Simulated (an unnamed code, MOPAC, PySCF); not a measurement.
Process, species as SMILES: CCl (CH3Cl) [chloromethane] -> Cl[CH2-] + H+

Wanted: gas-phase deprotonation energy (enthalpy at 298 K), in kcal/mol. Conventions: dispersion terms only where a functional's name holds one; spin-orbit terms left out; 6-31G* and kin with 6d, 5d where marked; non-relativistic. Ab initio and DFT rows: single points at B3LYP-D3(BJ) geometries (unnamed code), with unscaled harmonic terms from B3LYP/6-31G* at its own minima. Semi-empirical rows: MOPAC heats of formation at their own minima for 298 K, the proton's as measured. Sets without +, aug- or the D of def2-TZVPD hold no diffuse functions, which anions need.

| species | coefficient | E at M06-2X/6-31G* (5d) (PySCF), Eh | E at M06-2X/def2-TZVPD (PySCF), Eh | H(298 K) - E, kcal/mol | heat of formation at AM1 (MOPAC), kcal/mol |
|---|---|---|---|---|---|
| CCl (CH3Cl) | -1 | -500.04189 | -500.09891 | 26.40 | -18.97 |
| [CH2-]Cl | +1 | -499.37523 | -499.45353 | 16.27 | 21.60 |
| H+ | +1 | 0.00000 | 0.00000 | 1.48 | 365.69 |

 1 Eh = 627.5095 kcal/mol.

Question: Work the quantity out at each level.

Answer: 
- M06-2X/6-31G* (5d): the sum of coefficient times E is 0.66666 Eh, or 418.34 kcal/mol; the thermal terms add -8.65. Result: 409.7 kcal/mol.
- M06-2X/def2-TZVPD: the sum of coefficient times E is 0.64538 Eh, or 404.98 kcal/mol; the thermal terms add -8.65. Result: 396.3 kcal/mol.
- AM1: the sum of coefficient times heat of formation is 406.26 kcal/mol; it needs no thermal term.
